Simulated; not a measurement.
# C2Cl4+ (doublet): energies up the ladder, part 2 of 2

Wanted for C2Cl4+ (doublet): energies up the ladder. Charge +1. Spin multiplicity 2.

Gaussian bases. Earlier steps stand in the parts before.

### 6 Single point, r2SCAN-D4/def2-TZVPP

input.yaml reads:

```yaml
crystal:
  periodic: [false, false, false]
  atoms:
    - { symbol: Cl, position_ang: [0.90802343, -1.90113982, -0.09440421] }
    - { symbol: C, position_ang: [0.65988302, -0.2663506, -0.00189399] }
    - { symbol: Cl, position_ang: [1.97189246, 0.74039233, 0.08623795] }
    - { symbol: C, position_ang: [-0.6603765, 0.26512701, 0.00181215] }
    - { symbol: Cl, position_ang: [-0.90851605, 1.89991682, 0.09431237] }
    - { symbol: Cl, position_ang: [-1.97238633, -0.74161572, -0.08631427] }
magnetization:
  spin_polarized: true
  initial_magnetization: 1
total_charge: 1
basis:
  gaussian: { orbitals: def2-TZVPP }
hamiltonian:
  xc: r2scan
  dispersion: d4
```

Command:

```sh
> dft run input.yaml --threads 4 --pin off --max-ram 10240MiB --backend cpu --events-out ev --progress --plain --runs-dir out
```

The log of the run:

```text
Warning: RAYON_NUM_THREADS=4 ignored (pool sized by the plan → 4); use --threads N
Engine: dft, aarch64-unknown-linux-gnu
Functional definition: r2SCAN
  parameter k0 = 0.174
  parameter k1 = 0.065
  parameter a1 = 4.9479
  exchange = r2scan_x(k0 = k0, k1 = k1, a1 = a1)
  correlation = r2scan_c
1536 factors; their error is unknown
mean field evaluation 1: about -52141.7245 eV, gradient 5.0e1 eV
mean field evaluation 2: about -52102.1417 eV, gradient 1.0e2 eV
mean field evaluation 4: about -52152.6366 eV, gradient 1.9e0 eV
mean field evaluation 8: about -52152.6133 eV, gradient 5.2e-2 eV
mean field evaluation 16: about -52152.6134 eV, gradient 1.6e-5 eV
mean field -52152.61335457 eV, -1916.5731904695 hartree, gradient 2.0e-5 eV, S^2 0.753922; 0 other end points of the search recorded, 0 dependent functions left out
reference -52152.61336456 eV, -1916.5731908366 hartree; 40, 39 occupied and 190, 191 virtual orbitals, 1536 factors
Total energy: -52152.67396699 eV, -1916.5754179349 hartree
```

Run time: 11 s. Hardware: 4 threads of Arm Neoverse V1, shared host; peak memory 0.47 GiB.

### 7 Single point, B3LYP-D4/def2-TZVPP

Changes to input.yaml since step 6:

```diff
@@ -16,3 +16,3 @@
 hamiltonian:
-  xc: r2scan
+  xc: { name: B3LYP }
   dispersion: d4
```

Command:

```sh
> dft run input.yaml --threads 4 --pin off --max-ram 10240MiB --backend cpu --events-out ev --progress --plain --runs-dir out
```

The log of the run:

```text
Warning: RAYON_NUM_THREADS=4 ignored (pool sized by the plan → 4); use --threads N
[... 1 set-up line as earlier in the session ...]
Functional definition: B3LYP
  parameter a0 = 0.2
  parameter ax = 0.72
  parameter ac = 0.81
  exchange = (1 - a0 - ax)*slater_x + ax*b88_x + a0*exact_x
  correlation = (1 - ac)*vwn_rpa_c + ac*lyp_c
1612 factors; their error is unknown
mean field evaluation 1: about -52151.0071 eV, gradient 4.1e1 eV
mean field evaluation 2: about -52132.4071 eV, gradient 7.3e1 eV
mean field evaluation 4: about -52158.1108 eV, gradient 1.6e0 eV
mean field evaluation 8: about -52158.1198 eV, gradient 1.9e-2 eV
mean field evaluation 16: about -52158.2217 eV, gradient 9.1e-5 eV
mean field -52158.22165295 eV, -1916.7792916336 hartree, gradient 9.5e-6 eV, S^2 0.752063; 0 other end points of the search recorded, 0 dependent functions left out
reference -52158.22191221 eV, -1916.7793011610 hartree; 40, 39 occupied and 190, 191 virtual orbitals, 1612 factors
Total energy: -52158.65568715 eV, -1916.7952420960 hartree
```

Wall time 8.2 s (4 threads of Arm Neoverse V1, shared host); peak memory 1.1 GiB.

### 8 Single point, wB97M-V/def2-TZVPP

Changes to input.yaml since step 7:

```diff
@@ -16,3 +16,2 @@
 hamiltonian:
-  xc: { name: B3LYP }
-  dispersion: d4
+  xc: { name: wB97M-V }
```

Command:

```sh
> dft run input.yaml --threads 4 --pin off --max-ram 10240MiB --backend cpu --events-out ev --progress --plain --runs-dir out
```

The log of the run, shortened:

```text
Warning: RAYON_NUM_THREADS=4 ignored (pool sized by the plan → 4); use --threads N
[...]
Functional definition: wB97M-V
[...]
  gx(w, u) = 1 - cx + cx01*u + cx10*w
  gss(w, u) = css00 + css04*u^4 + css10*w + css20*w^2 + css43*w^4*u^3
  gos(w, u) = cos00 + cos10*w + (cos20 + cos21*u)*w^2 + (cos60 + cos61*u)*w^6
[...]
      + integral(e_c_pw_mod_opposite_spin*gos(b97_w_opposite, b97_u_opposite)) + vv10(b, c)
1600 factors; their error is unknown
237 factors; integrals over basis functions are off by at most 2.9e-5 eV
[...]
mean field -52153.85126515 eV, -1916.6186828443 hartree, gradient 3.0e-5 eV, S^2 0.752621; 0 other end points of the search recorded, 0 dependent functions left out
reference -52153.85130409 eV, -1916.6186842752 hartree; 40, 39 occupied and 190, 191 virtual orbitals, 1600 factors
Total energy: -52153.85130409 eV, -1916.6186842752 hartree
```

Run time: 21 s. Hardware: 4 threads of Arm Neoverse V1, shared host; peak memory 1.4 GiB.

### 9 Single point, B2PLYP/def2-TZVPP

Changes to input.yaml since step 8:

```diff
@@ -16,2 +16,2 @@
 hamiltonian:
-  xc: { name: wB97M-V }
+  xc: { name: B2PLYP }
```

Command:

```sh
> dft run input.yaml --threads 4 --pin off --max-ram 10240MiB --backend cpu --events-out ev --progress --plain --runs-dir out
```

The log of the run, shortened:

```text
Warning: RAYON_NUM_THREADS=4 ignored (pool sized by the plan → 4); use --threads N
[...]
Functional definition: B2PLYP
[...]
1411 factors; integrals over basis functions are off by at most 8.6e-4 eV
[...]
mean field -52131.41267263 eV, -1915.7940797787 hartree, gradient 2.9e-6 eV, S^2 0.754922; 0 other end points of the search recorded, 0 dependent functions left out
22 core orbitals not correlated: weight in the atoms' cores, before any rotation towards them, 1.000 or more for the frozen orbitals, at most 0.000 for the correlated occupied ones
reference -52131.41283787 eV, -1915.7940858509 hartree; 18, 17 occupied and 190, 191 virtual orbitals, 1411 factors
second order -35.21060138 eV of doubles, -0.00000000 eV of singles
Total energy: -52140.91970024 eV, -1916.1434565991 hartree
```

It took 9.6 s on 4 threads of Arm Neoverse V1, shared host; peak memory 0.85 GiB.

### 10 Single point, LDA/def2-TZVPP

Changes to input.yaml since step 9:

```diff
@@ -16,2 +16,2 @@
 hamiltonian:
-  xc: { name: B2PLYP }
+  xc: lda
```

Command:

```sh
> dft run input.yaml --threads 4 --pin off --max-ram 10240MiB --backend cpu --events-out ev --progress --plain --runs-dir out
```

The log of the run:

```text
Warning: RAYON_NUM_THREADS=4 ignored (pool sized by the plan → 4); use --threads N
[... 1 set-up line as earlier in the session ...]
Functional definition: SPW92
  exchange = slater_x
  correlation = pw_c
1536 factors; their error is unknown
mean field evaluation 1: about -51961.6450 eV, gradient 6.0e1 eV
mean field evaluation 2: about -51895.9794 eV, gradient 1.2e2 eV
mean field evaluation 4: about -51977.0907 eV, gradient 3.9e0 eV
mean field evaluation 8: about -51977.0999 eV, gradient 4.9e-2 eV
mean field evaluation 16: about -51977.0999 eV, gradient 2.9e-5 eV
mean field evaluation 32: about -51975.3639 eV, gradient 4.0e-1 eV
mean field -51977.09993440 eV, -1910.1231912456 hartree, gradient 6.2e-5 eV, S^2 0.750732; 1 other end points of the search recorded, 0 dependent functions left out
reference -51977.09996616 eV, -1910.1231924126 hartree; 40, 39 occupied and 190, 191 virtual orbitals, 1536 factors
Total energy: -51977.09996616 eV, -1910.1231924126 hartree
```

Wall time 6.9 s (4 threads of Arm Neoverse V1, shared host); peak memory 0.74 GiB.

### 11 Single point, PBE0-D4/def2-SVP

Changes to input.yaml since step 10:

```diff
@@ -14,4 +14,5 @@
 basis:
-  gaussian: { orbitals: def2-TZVPP }
+  gaussian: { orbitals: def2-SVP }
 hamiltonian:
-  xc: lda
+  xc: pbe0
+  dispersion: d4
```

Command:

```sh
> dft run input.yaml --threads 4 --pin off --max-ram 10240MiB --backend cpu --events-out ev --progress --plain --runs-dir out
```

The log of the run:

```text
Warning: RAYON_NUM_THREADS=4 ignored (pool sized by the plan → 4); use --threads N
[... 2 set-up lines as earlier in the session ...]
  parameter a = 0.25
[... 2 set-up lines as earlier in the session ...]
  exchange = (1 - a)*pbe_x(kappa = kappa, mu = beta*pi^2/3) + a*exact_x
[... 1 set-up line as earlier in the session ...]
942 factors; integrals over basis functions are off by at most 8.0e-4 eV
mean field evaluation 1: about -52115.5945 eV, gradient 2.3e1 eV
mean field evaluation 2: about -52110.9682 eV, gradient 3.8e1 eV
mean field evaluation 4: about -52118.0493 eV, gradient 3.8e-1 eV
mean field evaluation 8: about -52118.3322 eV, gradient 7.5e-2 eV
mean field evaluation 16: about -52118.3323 eV, gradient 2.5e-5 eV
mean field -52118.33229755 eV, -1915.3133848604 hartree, gradient 2.2e-5 eV, S^2 0.751587; 0 other end points of the search recorded, 0 dependent functions left out
reference -52118.33231632 eV, -1915.3133855502 hartree; 40, 39 occupied and 60, 61 virtual orbitals, 942 factors
Total energy: -52118.55625192 eV, -1915.3216150318 hartree
```

It took 2.4 s on 4 threads of Arm Neoverse V1, shared host; peak memory 0.33 GiB.

### 12 Single point, PBE-D4/def2-SVP

Changes to input.yaml since step 11:

```diff
@@ -16,3 +16,3 @@
 hamiltonian:
-  xc: pbe0
+  xc: pbe
   dispersion: d4
```

Command:

```sh
> dft run input.yaml --threads 4 --pin off --max-ram 10240MiB --backend cpu --events-out ev --progress --plain --runs-dir out
```

The log of the run, shortened:

```text
Warning: RAYON_NUM_THREADS=4 ignored (pool sized by the plan → 4); use --threads N
[... 6 set-up lines as earlier in the session ...]
1096 factors; their error is unknown
mean field evaluation 1: about -52106.1550 eV, gradient 4.3e1 eV
mean field evaluation 2: about -52075.2488 eV, gradient 8.5e1 eV
mean field evaluation 4: about -52114.6877 eV, gradient 1.4e0 eV
mean field evaluation 8: about -52114.6341 eV, gradient 9.6e-2 eV
mean field evaluation 16: about -52114.6341 eV, gradient 1.7e-5 eV
mean field evaluation 32: about -52112.8156 eV, gradient 3.2e-3 eV
mean field -52114.63412756 eV, -1915.1774796201 hartree, gradient 1.3e-5 eV, S^2 0.751074; 1 other end points of the search recorded, 0 dependent functions left out
reference -52114.63415258 eV, -1915.1774805394 hartree; 40, 39 occupied and 60, 61 virtual orbitals, 1096 factors
Total energy: -52114.89748863 eV, -1915.1871579608 hartree
```

Run time: 3.4 s. Hardware: 4 threads of Arm Neoverse V1, shared host; peak memory 0.22 GiB.

### 13 The levels compared

```
             level  Cl1–C2 (Å)  C2–Cl3 (Å)  C2–C4 (Å)  rotational constants (MHz)  highest frequency (cm⁻¹)  CPU time
PBE0-D4/def2-TZVPP      1.6561      1.6561     1.4232         1775, 1446.8, 797.1                      1383   3.6 min
```

Constants are for the commonest isotopes at the equilibrium geometry; times are CPU times of the relaxations.

### 14 Total energies

```csv
level,energy (eV),CPU time
PBE-D4/def2-TZVPP,-52134.7007,47 s
r2SCAN-D4/def2-TZVPP,-52152.6740,40 s
B3LYP-D4/def2-TZVPP,-52158.6557,31 s
wB97M-V/def2-TZVPP,-52153.8513,80 s
B2PLYP/def2-TZVPP,-52140.9197,36 s
LDA/def2-TZVPP,-51977.1000,25 s
PBE0-D4/def2-SVP,-52118.5563,9 s
PBE-D4/def2-SVP,-52114.8975,13 s
```

### 15 Outcome

This closing draws on all 2 parts.

| quantity | value |
| --- | --- |
| Cl1–C2 at PBE0-D4/def2-TZVPP | 1.656 Å |
| C2–Cl3 at PBE0-D4/def2-TZVPP | 1.656 Å |
| C2–C4 at PBE0-D4/def2-TZVPP | 1.423 Å |
| frequencies at PBE0-D4/def2-TZVPP | 63 to 1383 cm⁻¹ |
| energy at PBE-D4/def2-SVP | -52114.897 eV |

What this shows: No mode is imaginary, so the geometry is a minimum. These totals serve in differences with atoms or fragments at the same level; alone they don't rank the methods.
